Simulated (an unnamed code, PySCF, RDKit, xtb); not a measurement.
# Which structure has the formula CH5SSi+?, part 2 of 2

Task: start from the formula CH5SSi+ (charge +1), draw up candidate structures, narrow them down in stages, and characterise the one that lies lowest at 1000 K.

xtb, the unnamed code and PySCF; isolated molecules. Earlier steps stand in the parts before.

## 11. The ranking

Energies in kcal/mol from c734a; G adds the thermal terms to the CCSD(T)/def2-TZVP energy. The columns left of the relaxed level are at the tight-binding geometries.

```csv
label,SMILES,spin,GFN2-xTB,HF/STO-3G,r2SCAN-D4/def2-SVP,"r2SCAN-D4/def2-SVP, relaxed",HF/def2-TZVP,MP2/def2-TZVP,CCSD(T)/def2-TZVP,G,share at equilibrium,T1
c734a,C[SiH]=[SH+],singlet,0.0,0.0,0.0,0.0,0.0,0.0,0.0,0.0,100.0 %,0.014
c123a,C[S+]=[SiH2],singlet,3.2,11.9,17.9,18.4,16.5,16.8,16.2,17.1,< 0.1 %,0.016
c186a,C1[SiH2][SH+]1,singlet,20.5,19.9,21.5,21.3,22.9,19.8,19.7,22.2,< 0.1 %,0.012
```

Lowest found: c734a, `C[SiH]=[SH+]`, a singlet of point group Cs. Bond lengths: C1–Si3 1.825 Å, S2–Si3 2.053 Å, C1–H4 1.106 Å, C1–H5 1.099 Å, C1–H6 1.106 Å, Si3–H7 1.477 Å, S2–H8 1.359 Å. Angles: C1–Si3–S2 126.0°, C1–Si3–H7 122.1°, S2–Si3–H7 111.9°, Si3–C1–H4 108.6°, Si3–C1–H5 113.7°, Si3–C1–H6 108.6°, Si3–S2–H8 95.5°, H4–C1–H5 109.5°, H4–C1–H6 106.6°, H5–C1–H6 109.5°.

```xyz
8

C     0.8661    1.2424    1.6672
S    -1.5292   -0.9428    0.4684
Si   -0.1795    0.5965    0.3177
H     1.9262    1.1630    1.3617
H     0.7204    0.7240    2.6258
H     0.6533    2.3204    1.7942
H    -0.1335    1.1560   -1.0482
H    -1.3035   -1.1865    1.7866
```

## 12. Density, orbitals and dipole (PBE0/def2-TZVPD)

Input file input.yaml:

```yaml
crystal:
  periodic: [false, false, false]
  atoms:
    - symbol: C
      position_ang: [0.866093, 1.242393, 1.667231]
    - symbol: S
      position_ang: [-1.529221, -0.942834, 0.468450]
    - symbol: Si
      position_ang: [-0.179483, 0.596542, 0.317660]
    - symbol: H
      position_ang: [1.926194, 1.163043, 1.361729]
    - symbol: H
      position_ang: [0.720427, 0.723969, 2.625812]
    - symbol: H
      position_ang: [0.653320, 2.320384, 1.794164]
    - symbol: H
      position_ang: [-0.133477, 1.156014, -1.048222]
    - symbol: H
      position_ang: [-1.303471, -1.186478, 1.786620]
basis:
  gaussian:
    orbitals: def2-TZVPD
total_charge: 1
hamiltonian:
  xc: {name: PBE0}
output:
  forces: true
  orbitals: {seedname: orbitals}
```

Started as:

```bash
$ dft run input.yaml --threads 1 --pin off --max-ram 2610MiB --events-out events.jsonl --progress --plain --runs-dir runs
```

Output (excerpt; [...] marks lines left out):

```text
Warning: RAYON_NUM_THREADS=1 ignored (pool sized by the plan → 1); use --threads N
Functional definition: PBE0
  name "PBE0"
[...]
1040 factors; their error is unknown
[...]
mean field -19817.06881302 eV, -728.2638463868 hartree, gradient 1.7e-5 eV, S^2 0.000000; 0 other end points of the search recorded, 0 dependent functions left out
[...]
reference -19817.06884562 eV, -728.2638475848 hartree; 20, 20 occupied and 151, 151 virtual orbitals, 1040 factors
Total energy: -19817.06884562 eV, -728.2638475848 hartree
Atom 0 at     0.866093     1.242393     1.667231 Å, force     0.168391     0.126262     0.156190 eV/Å
Atom 1 at    -1.529221    -0.942834     0.468450 Å, force     0.219006     0.183762     0.151995 eV/Å
Atom 2 at    -0.179483     0.596542     0.317660 Å, force    -0.165847    -0.217007     0.092169 eV/Å
Atom 3 at     1.926194     1.163043     1.361729 Å, force    -0.279255     0.004192     0.060976 eV/Å
Atom 4 at     0.720427     0.723969     2.625812 Å, force     0.011137     0.122060    -0.292822 eV/Å
Atom 5 at     0.653320     2.320384     1.794164 Å, force     0.033428    -0.280390    -0.045248 eV/Å
Atom 6 at    -0.133477     1.156014    -1.048222 Å, force     0.014317    -0.015276     0.084273 eV/Å
Atom 7 at    -1.303471    -1.186478     1.786620 Å, force    -0.001177     0.076397    -0.207532 eV/Å
Dipole moment:     0.327297     0.301372     0.156324 e Å
```

Run time: 7.8 s. Hardware: 1 thread of AMD EPYC (Zen 3), shared host.

## 13. Frequencies after a tight-binding relaxation (GFN2-xTB)

Input file start.xyz:

```xyz
8
c734a
C      0.866093     1.242393     1.667231
S     -1.529221    -0.942834     0.468450
Si    -0.179483     0.596542     0.317660
H      1.926194     1.163043     1.361729
H      0.720427     0.723969     2.625812
H      0.653320     2.320384     1.794164
H     -0.133477     1.156014    -1.048222
H     -1.303471    -1.186478     1.786620
```

Started as:

```bash
$ xtb start.xyz --gfn 2 --ohess tight --chrg 1
```

Output (excerpt; [...] marks lines left out):

```text
* xtb version 6.7.1
[...]
          :  # basis functions                  29          :
[...]
          :  # electrons                        18          :
[...]
          :  Hamiltonian                  GFN2-xTB          :
[...]
          :  net charge                          1          :
          :  unpaired electrons                  0          :
[...]
   *** convergence criteria satisfied after 14 iterations ***
[...]
   *** GEOMETRY OPTIMIZATION CONVERGED AFTER 7 ITERATIONS ***
[...]
   *** convergence criteria satisfied after 3 iterations ***
[...]
         ::                     SUMMARY                     ::
         :::::::::::::::::::::::::::::::::::::::::::::::::::::
         :: total energy              -9.235270360680 Eh    ::
         :: gradient norm              0.000089572354 Eh/a0 ::
         :: HOMO-LUMO gap              3.110337048477 eV    ::
         ::.................................................::
         :: SCC energy                -9.331200116833 Eh    ::
         :: -> isotropic ES            0.115694175243 Eh    ::
         :: -> anisotropic ES         -0.011471474981 Eh    ::
         :: -> anisotropic XC         -0.002632741819 Eh    ::
         :: -> dispersion             -0.003547007977 Eh    ::
         :: repulsion energy           0.095929756152 Eh    ::
         :: add. restraining           0.000000000000 Eh    ::
         :: total charge               1.000000000000 e     ::
         :::::::::::::::::::::::::::::::::::::::::::::::::::::
[...]
         9        2.0000           -0.5946216             -16.1805 (HOMO)
        10                         -0.4803193             -13.0702 (LUMO)
[...]
     #   Z          covCN         q      C6AA      α(0)
     1   6 C        3.651    -0.209    25.006     7.182
     2  16 S        1.801    -0.061   143.583    20.169
     3  14 Si       2.680     0.564   172.219    28.821
     4   1 H        0.924     0.138     1.478     1.901
     5   1 H        0.924     0.139     1.466     1.893
     6   1 H        0.924     0.138     1.478     1.901
     7   1 H        0.923     0.069     2.096     2.264
     8   1 H        0.922     0.222     0.993     1.559
[...]
          | TOTAL ENERGY               -9.235270360699 Eh   |
          | TOTAL ENTHALPY             -9.176269941176 Eh   |
          | TOTAL FREE ENERGY          -9.212181014697 Eh   |
          | GRADIENT NORM               0.000089689278 Eh/α |
[...]
```

## 14. Electronic excitations (TD-B3LYP/def2-SVPD)

An in-house driver calls PySCF's response routines at TD-B3LYP/def2-SVPD; it has no typed input.

Output:

```text
coarse grid: 7440 points
cycle   1  E = -728.2110786271  dE =  3.693e-01  |g| = 3.758e-01  |ddm| = 2.984e+00
cycle   2  E = -728.1788329619  dE =  3.225e-02  |g| = 4.931e-01  |ddm| = 1.202e+00
cycle   3  E = -728.2568347930  dE = -7.800e-02  |g| = 6.326e-02  |ddm| = 7.294e-01
cycle   4  E = -728.2580522500  dE = -1.217e-03  |g| = 2.588e-02  |ddm| = 1.273e-01
cycle   5  E = -728.2582613444  dE = -2.091e-04  |g| = 6.279e-03  |ddm| = 3.790e-02
cycle   6  E = -728.2582736854  dE = -1.234e-05  |g| = 9.744e-04  |ddm| = 8.982e-03
cycle   7  E = -728.2582740037  dE = -3.184e-07  |g| = 1.932e-04  |ddm| = 1.833e-03
final grid: 61744 points
cycle   8  E = -728.3370392790  dE = -8.721e-06  |g| = 2.956e-03  |ddm| = 2.788e-02
cycle   9  E = -728.3370371165  dE =  2.163e-06  |g| = 3.987e-03  |ddm| = 7.031e-03
cycle  10  E = -728.3370415635  dE = -4.447e-06  |g| = 2.963e-04  |ddm| = 4.292e-03
cycle  11  E = -728.3370415941  dE = -3.051e-08  |g| = 9.291e-05  |ddm| = 5.665e-04
cycle  12  E = -728.3370415968  dE = -2.753e-09  |g| = 1.770e-05  |ddm| = 1.479e-04
cycle  13  E = -728.3370415969  dE = -1.075e-10  |g| = 5.038e-06  |ddm| = 3.398e-05
converged SCF energy = -728.3370415969

Static polarisability (au): isotropic 53.580, principal 40.677 50.102 69.960

Singlet excitations
state   eV       nm        f      main configurations
  1   5.3468    231.9   0.11923   H->L 0.94
  2   5.6596    219.1   0.00015   H-1->L 0.99
  3   6.2322    198.9   0.00063   H-2->L 0.98
  4   6.7451    183.8   0.01211   H->L+1 0.93
  5   7.4082    167.4   0.02818   H->L+2 0.93
  6   7.8167    158.6   0.00334   H-5->L 0.79, H-4->L 0.19
  7   7.8616    157.7   0.00739   H-4->L 0.80, H-5->L 0.18
  8   7.8971    157.0   0.01208   H-3->L 0.92

Triplet excitations (Tamm-Dancoff, eV): 3.8369 5.2075 5.7571
```

The roots found:

```csv
excited state,energy (eV),strength
1,5.347,0.1192
2,5.660,0.0001
3,6.232,0.0006
4,6.745,0.0121
5,7.408,0.0282
6,7.817,0.0033
7,7.862,0.0074
8,7.897,0.0121
```

## 15. NMR shieldings (GIAO PBE0/pcSseg-1)

An in-house driver calls PySCF's response routines at GIAO PBE0/pcSseg-1; it has no typed input.

Output:

```text
coarse grid: 7440 points
cycle   1  E = -728.1226577879  dE =  3.882e-01  |g| = 3.638e-01  |ddm| = 2.464e+00
cycle   2  E = -728.1068816580  dE =  1.578e-02  |g| = 4.425e-01  |ddm| = 9.058e-01
cycle   3  E = -728.1643974657  dE = -5.752e-02  |g| = 6.017e-02  |ddm| = 5.287e-01
cycle   4  E = -728.1653206103  dE = -9.231e-04  |g| = 2.087e-02  |ddm| = 9.040e-02
cycle   5  E = -728.1654426712  dE = -1.221e-04  |g| = 6.312e-03  |ddm| = 2.708e-02
cycle   6  E = -728.1654540756  dE = -1.140e-05  |g| = 6.883e-04  |ddm| = 6.247e-03
cycle   7  E = -728.1654542218  dE = -1.462e-07  |g| = 1.400e-04  |ddm| = 9.298e-04
final grid: 61744 points
cycle   8  E = -728.1842704635  dE = -8.399e-06  |g| = 5.918e-03  |ddm| = 1.609e-02
cycle   9  E = -728.1842613058  dE =  9.158e-06  |g| = 7.977e-03  |ddm| = 1.315e-02
cycle  10  E = -728.1842795642  dE = -1.826e-05  |g| = 4.834e-04  |ddm| = 8.429e-03
cycle  11  E = -728.1842796482  dE = -8.400e-08  |g| = 1.280e-04  |ddm| = 7.218e-04
cycle  12  E = -728.1842796523  dE = -4.085e-09  |g| = 1.989e-05  |ddm| = 1.285e-04
cycle  13  E = -728.1842796524  dE = -8.345e-11  |g| = 5.563e-06  |ddm| = 1.970e-05
converged SCF energy = -728.1842796524

GIAO shielding tensors (ppm)
atom      isotropic    diamagn.    paramagn.     s11        s22        s33       span
  0 C      170.429     257.145     -86.716    144.696    176.079    190.511     45.815
  1 S      399.783    1056.958    -657.175    -22.627    565.704    656.273    678.901
  2 Si      53.993     881.956    -827.962   -177.461     39.564    299.877    477.338
  3 H       28.811      28.418       0.393     24.996     25.310     36.127     11.131
  4 H       28.802      28.295       0.507     24.419     27.468     34.518     10.098
  5 H       28.811      26.482       2.329     24.996     25.310     36.128     11.131
  6 H       23.629      27.671      -4.042     21.151     21.889     27.846      6.695
  7 H       25.477      27.824      -2.347     20.634     23.388     32.409     11.775
```

Isotropic shieldings, averaged over atoms that the bond graph makes equivalent (absolute, not shifts):

```
     atoms  shielding (ppm)
        C1            170.4
        S2            399.8
       Si3             54.0
H4, H5, H6            28.81
        H7            23.63
        H8            25.48
```

## 16. One electron fewer at the same geometry (PBE0/def2-TZVPD)

Input file input.yaml:

```yaml
crystal:
  periodic: [false, false, false]
  atoms:
    - {symbol: C, position_ang: [0.866093, 1.242393, 1.667231]}
    - {symbol: S, position_ang: [-1.529221, -0.942834, 0.468450]}
    - {symbol: Si, position_ang: [-0.179483, 0.596542, 0.317660]}
    - {symbol: H, position_ang: [1.926194, 1.163043, 1.361729]}
    - {symbol: H, position_ang: [0.720427, 0.723969, 2.625812]}
    - {symbol: H, position_ang: [0.653320, 2.320384, 1.794164]}
    - {symbol: H, position_ang: [-0.133477, 1.156014, -1.048222]}
    - {symbol: H, position_ang: [-1.303471, -1.186478, 1.786620]}
basis:
  gaussian:
    orbitals: def2-TZVPD
total_charge: 2
magnetization:
  spin_polarized: true
  initial_magnetization: 1
hamiltonian:
  xc: pbe0
```

Started as:

```bash
$ dft run input.yaml --threads 1 --pin off --max-ram 2610MiB --events-out events.jsonl --progress --plain --runs-dir runs
```

Output:

```text
Warning: RAYON_NUM_THREADS=1 ignored (pool sized by the plan → 1); use --threads N
Functional definition: PBE0
  name "PBE0"
  parameter a = 0.25
  parameter kappa = 0.804
  parameter beta = 0.06672455060314922
  exchange = (1 - a)*pbe_x(kappa = kappa, mu = beta*pi^2/3) + a*exact_x
  correlation = pbe_c(beta = beta)
1040 factors; their error is unknown
mean field evaluation 1: about -19786.5867 eV, gradient 5.6e1 eV
mean field evaluation 2: about -19746.3806 eV, gradient 8.2e1 eV
mean field evaluation 4: about -19800.4599 eV, gradient 5.6e0 eV
mean field evaluation 8: about -19800.6039 eV, gradient 1.3e-1 eV
mean field evaluation 16: about -19800.6265 eV, gradient 2.0e-4 eV
mean field -19800.62649148 eV, -727.6596022153 hartree, gradient 5.0e-5 eV, S^2 0.755400; 2 other end points of the search recorded, 0 dependent functions left out
reference -19800.62652122 eV, -727.6596033083 hartree; 20, 19 occupied and 151, 152 virtual orbitals, 1040 factors
Total energy: -19800.62652122 eV, -727.6596033083 hartree
```

It took 17 s on 1 thread of AMD EPYC (Zen 3), shared host.

Difference from the parent: 16.44 eV.

## 17. One electron more at the same geometry (PBE0/def2-TZVPD)

Input file input.yaml:

```yaml
crystal:
  periodic: [false, false, false]
  atoms:
    - symbol: C
      position_ang: [0.866093, 1.242393, 1.667231]
    - symbol: S
      position_ang: [-1.529221, -0.942834, 0.468450]
    - symbol: Si
      position_ang: [-0.179483, 0.596542, 0.317660]
    - symbol: H
      position_ang: [1.926194, 1.163043, 1.361729]
    - symbol: H
      position_ang: [0.720427, 0.723969, 2.625812]
    - symbol: H
      position_ang: [0.653320, 2.320384, 1.794164]
    - symbol: H
      position_ang: [-0.133477, 1.156014, -1.048222]
    - symbol: H
      position_ang: [-1.303471, -1.186478, 1.786620]
basis:
  gaussian:
    orbitals: def2-TZVPD
hamiltonian:
  xc: pbe0
scf:
  lower_state_search: "off"
magnetization:
  spin_polarized: true
  initial_magnetization: 1
```

Started as:

```bash
$ dft run input.yaml --threads 1 --pin off --max-ram 2610MiB --events-out events.jsonl --progress --plain --runs-dir runs
```

Output (excerpt; [...] marks lines left out):

```text
Warning: RAYON_NUM_THREADS=1 ignored (pool sized by the plan → 1); use --threads N
Functional definition: PBE0
  name "PBE0"
[...]
1040 factors; their error is unknown
[...]
mean field -19823.17736858 eV, -728.4883316631 hartree, gradient 3.5e-6 eV, S^2 0.756980; 0 other end points of the search recorded, 0 dependent functions left out
reference -19823.17741002 eV, -728.4883331859 hartree; 21, 20 occupied and 150, 151 virtual orbitals, 1040 factors
Total energy: -19823.17741002 eV, -728.4883331859 hartree
Checks for a lower state left out: stability, starts, cluster_reference, orbital_swaps, neighbouring_geometries, increment
```

Run time: 8.1 s. Hardware: 1 thread of AMD EPYC (Zen 3), shared host.

Parent less the species with the added electron: 6.11 eV.

## 18. The triplet at the same geometry (PBE0/def2-TZVPD)

Input file input.yaml:

```yaml
basis:
  gaussian: {orbitals: def2-TZVPD}
crystal:
  periodic: [false, false, false]
  atoms:
    - {symbol: C, position_ang: [0.866093, 1.242393, 1.667231]}
    - {symbol: S, position_ang: [-1.529221, -0.942834, 0.468450]}
    - {symbol: Si, position_ang: [-0.179483, 0.596542, 0.317660]}
    - {symbol: H, position_ang: [1.926194, 1.163043, 1.361729]}
    - {symbol: H, position_ang: [0.720427, 0.723969, 2.625812]}
    - {symbol: H, position_ang: [0.653320, 2.320384, 1.794164]}
    - {symbol: H, position_ang: [-0.133477, 1.156014, -1.048222]}
    - {symbol: H, position_ang: [-1.303471, -1.186478, 1.786620]}
total_charge: 1
magnetization: {spin_polarized: true, initial_magnetization: 2}
hamiltonian: {xc: pbe0}
```

Started as:

```bash
$ dft run input.yaml --threads 1 --pin off --max-ram 2610MiB --events-out events.jsonl --progress --plain --runs-dir runs
```

Output:

```text
Warning: RAYON_NUM_THREADS=1 ignored (pool sized by the plan → 1); use --threads N
Functional definition: PBE0
  name "PBE0"
  parameter a = 0.25
  parameter kappa = 0.804
  parameter beta = 0.06672455060314922
  exchange = (1 - a)*pbe_x(kappa = kappa, mu = beta*pi^2/3) + a*exact_x
  correlation = pbe_c(beta = beta)
1040 factors; their error is unknown
mean field evaluation 1: about -19803.0099 eV, gradient 4.6e1 eV
mean field evaluation 2: about -19783.6805 eV, gradient 6.3e1 eV
mean field evaluation 4: about -19812.8597 eV, gradient 5.0e0 eV
mean field evaluation 8: about -19813.0033 eV, gradient 1.1e-1 eV
mean field evaluation 16: about -19813.0267 eV, gradient 2.1e-4 eV
mean field -19813.02667609 eV, -728.1153005944 hartree, gradient 5.8e-5 eV, S^2 2.014038; 4 other end points of the search recorded, 0 dependent functions left out
reference -19813.02670908 eV, -728.1153018069 hartree; 21, 19 occupied and 150, 152 virtual orbitals, 1040 factors
Total energy: -19813.02670908 eV, -728.1153018069 hartree
```

Wall time 17 s (1 thread of AMD EPYC (Zen 3), shared host).

It lies 4.04 eV above the singlet.

## 19. Stability of the closed-shell solution (PBE0/def2-SVP)

Input file input.py:

```python
from pyscf import gto, dft

mol = gto.Mole()
mol.atom = '''
C    0.866093   1.242393   1.667231
S   -1.529221  -0.942834   0.468450
Si  -0.179483   0.596542   0.317660
H    1.926194   1.163043   1.361729
H    0.720427   0.723969   2.625812
H    0.653320   2.320384   1.794164
H   -0.133477   1.156014  -1.048222
H   -1.303471  -1.186478   1.786620
'''
mol.basis = 'def2-svp'
mol.max_memory = 1860
mol.spin = 0
mol.verbose = 3
mol.charge = 1
mol.build()

myscf = dft.RKS(mol, xc='pbe0')
myscf = myscf.density_fit(auxbasis='def2-universal-jkfit')
myscf.grids.level = 3
myscf.max_cycle = 100
myscf.kernel()
if not myscf.converged:
    myscf = myscf.newton().run(myscf.mo_coeff, myscf.mo_occ)

e_final = myscf.e_tot
print('Final energy', e_final)
mo_i, mo_e, stable_i, stable_e = myscf.stability(internal=True, external=True, return_status=True)
print('stable: internal', stable_i, 'external', stable_e)
```

Started as:

```bash
$ OMP_NUM_THREADS=1 python input.py
```

Output:

```text
converged SCF energy = -727.977347793909
Final energy -727.9773477939094
<class 'pyscf.df.df_jk.DFRKS'> wavefunction is stable in the internal stability analysis
<class 'pyscf.df.df_jk.DFRKS'> wavefunction is stable in the real -> complex stability analysis
<class 'pyscf.df.df_jk.DFRKS'> wavefunction is stable in the RHF/RKS -> UHF/UKS stability analysis
stable: internal True external True
```

## 20. What came out

The summary covers parts 1 to 2.

| quantity | value |
| --- | --- |
| lowest structure found | C[SiH]=[SH+], singlet, Cs |
| next finalist | C[S+]=[SiH2], singlet, 17.1 kcal/mol higher in G |
| share at equilibrium, among the finalists | 100.0 % |
| funnel | 26 starts, 19 minima at GFN2-xTB, 8 screening runs, 3 relaxed, 3 ranked |
| harmonic wavenumbers, lowest and highest (r2SCAN-D4/def2-SVP) | 87 and 3173 cm⁻¹ |
| rotational constants, same geometry | 0.7622, 0.1192, 0.1051 cm⁻¹ |
| HOMO energy (PBE0/def2-TZVPD) | -14.17 eV |
| LUMO energy (PBE0/def2-TZVPD) | -8.00 eV |
| HOMO–LUMO gap (PBE0/def2-TZVPD) | 6.17 eV |
| lowest excitation (TD-B3LYP/def2-SVPD) | 5.35 eV (f = 0.119) |
| lowest triplet excitation, same level, Tamm-Dancoff | 3.84 eV |
| vertical ionisation energy | 16.44 eV |
| vertical recombination energy (electron added) | 6.11 eV |
| vertical triplet less singlet | +4.04 eV |

The lowest structure found is `C[SiH]=[SH+]`. The margin of 17.1 kcal/mol over the next finalist is beyond the usual error of the last level; it says nothing of structures that weren't ranked. GFN2-xTB, HF/STO-3G, r2SCAN-D4/def2-SVP, r2SCAN-D4/def2-SVP, relaxed, HF/def2-TZVP and MP2/def2-TZVP already put its bonding pattern lowest among the structures in one piece. Lowest found is not proven lowest: the search is finite, and each finalist counts with one conformer. Patterns outside the rules of the enumeration were met only by chance.
